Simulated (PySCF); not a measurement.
Isomers of [C5H12P]-.

All values: PBE0/pcSseg-1 (PySCF) at GFN2-xTB geometries, gas phase, one conformer each.

(1) Rank by LUMO energy, highest first.
A. `[CH3:1][CH2:2][C@H:3]([CH3:4])[P-:5][CH3:6]` (charge -1) with C1–C2–C3–C4 -169°, C2–C3–P5–C6 -153°
B. `[CH3:1][CH2:2][C:3]([CH3:4])([CH3:5])[PH-:6]` (charge -1) with C1–C2–C3–C4 179°, C2–C3–P6–H -59°
C. `[CH3:1][C:2]([CH3:3])([CH3:4])[CH2:5][PH-:6]` (charge -1) with C2–C5–P6–H 79°

(2) Rank by HOMO–LUMO gap, highest first.
A. `[CH3:1][C:2]([CH3:3])([CH3:4])[CH2:5][PH-:6]` (charge -1) with C2–C5–P6–H 79°
B. `[CH3:1][CH2:2][C@H:3]([CH3:4])[P-:5][CH3:6]` (charge -1) with C1–C2–C3–C4 -169°, C2–C3–P5–C6 -153°
C. `[CH3:1][CH2:2][CH2:3][P-:4][CH2:5][CH3:6]` (charge -1) with C1–C2–C3–P4 180°, C2–C3–P4–C5 180°, C3–P4–C5–C6 180°
D. `[CH3:1][CH2:2][C:3]([CH3:4])([CH3:5])[PH-:6]` (charge -1) with C1–C2–C3–C4 179°, C2–C3–P6–H -59°

(3) Rank by the lowest Hirshfeld charge on any atom, lowest value first.
A. `[CH3:1][P-:2][CH2:3][CH:4]([CH3:5])[CH3:6]` (charge -1) with C1–P2–C3–C4 180°, P2–C3–C4–C5 169°
B. `[CH3:1][CH2:2][C@H:3]([CH3:4])[P-:5][CH3:6]` (charge -1) with C1–C2–C3–C4 -169°, C2–C3–P5–C6 -153°
C. `[CH3:1][CH2:2][C:3]([CH3:4])([CH3:5])[PH-:6]` (charge -1) with C1–C2–C3–C4 179°, C2–C3–P6–H -59°
D. `[CH3:1][C:2]([CH3:3])([CH3:4])[CH2:5][PH-:6]` (charge -1) with C2–C5–P6–H 79°
E. `[CH3:1][CH2:2][CH2:3][P-:4][CH2:5][CH3:6]` (charge -1) with C1–C2–C3–P4 180°, C2–C3–P4–C5 180°, C3–P4–C5–C6 180°

Answers

(1) A (5.41 eV), B (5.27 eV), C (4.98 eV).

(2) D (4.12 eV), B (3.98 eV), A (3.78 eV), C (3.51 eV).

(3) D (-0.482 e), C (-0.456 e), E (-0.434 e), A (-0.422 e), B (-0.376 e).

All values together:

```csv
SMILES,HOMO (eV),LUMO (eV),lowest IAO charge (e),highest IAO charge (e),lowest Hirshfeld charge (e),highest Hirshfeld charge (e)
CCC(C)(C)[PH-],1.15,5.27,-0.597 (P),+0.156 (H),-0.456 (P),+0.019 (H)
CC(C)(C)C[PH-],1.20,4.98,-0.588 (P),+0.155 (H),-0.482 (P),+0.019 (C/H)
C[P-]CC(C)C,1.62,5.06,-0.583 (C),+0.158 (H),-0.422 (P),+0.022 (H)
CC[C@H](C)[P-]C,1.44,5.41,-0.581 (C),+0.156 (H),-0.376 (P),+0.016 (H)
CCC[P-]CC,1.59,5.10,-0.442 (P),+0.124 (H),-0.434 (P),+0.022 (H)
```

Conformers: `[CH3:1][CH2:2][C:3]([CH3:4])([CH3:5])[PH-:6]` (charge -1) with C1–C2–C3–C4 179°, C2–C3–P6–H -59°; `[CH3:1][C:2]([CH3:3])([CH3:4])[CH2:5][PH-:6]` (charge -1) with C2–C5–P6–H 79°; `[CH3:1][P-:2][CH2:3][CH:4]([CH3:5])[CH3:6]` (charge -1) with C1–P2–C3–C4 180°, P2–C3–C4–C5 169°; `[CH3:1][CH2:2][C@H:3]([CH3:4])[P-:5][CH3:6]` (charge -1) with C1–C2–C3–C4 -169°, C2–C3–P5–C6 -153°; `[CH3:1][CH2:2][CH2:3][P-:4][CH2:5][CH3:6]` (charge -1) with C1–C2–C3–P4 180°, C2–C3–P4–C5 180°, C3–P4–C5–C6 180°.

Run times: 5 timed runs behind this (PBE0/pcSseg-1 NMR shielding; inputs of 18 atoms) took 18 to 99 s of wall time each (median 25 s), on one thread of Arm Neoverse V1 or Arm Neoverse V2 (where recorded). Some hosts were shared with other jobs.
